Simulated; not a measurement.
An input meant for Li₂H₄ (charge 0, singlet; atoms displaced at random, 0.15 Å in each coordinate).

```yaml
crystal:
  periodic: [false, false, false]
  atoms:
    - {symbol: Li, position_ang: [1.748532, 0.080019, 0.148788]}
    - {symbol: Li, position_ang: [-1.697695, 0.035391, -0.376243]}
    - {symbol: H, position_ang: [-3.120079, 0.194701, -1.084918]}
    - {symbol: H, position_ang: [3.417658, 0.081102, 0.730443]}
    - {symbol: H, position_ang: [-0.166428, -0.504661, -0.268189]}
    - {symbol: H, position_ang: [-0.062541, -0.094801, 0.415815]}
basis:
  gaussian: {orbitals: def2-SVPD}
hamiltonian: {xc: {name: HF}}
correlation: {electrons: outside_noble_gas, diis_vectors: 4}
relax: {f_tol: 0.0001, max_steps: 3}
```

```sh
$ dft run in.yaml --threads 4 --pin off --events-out ev --progress --plain --max-ram 3916MiB
```

Output, abridged:

```
Error: invalid value for `correlation`: name a method or an active space
```

Run time: the run behind this (6 atoms in its input) lasted 0.05 s of wall time on 4 threads of Arm Neoverse V2. The host was shared with other jobs. The program was a development build.
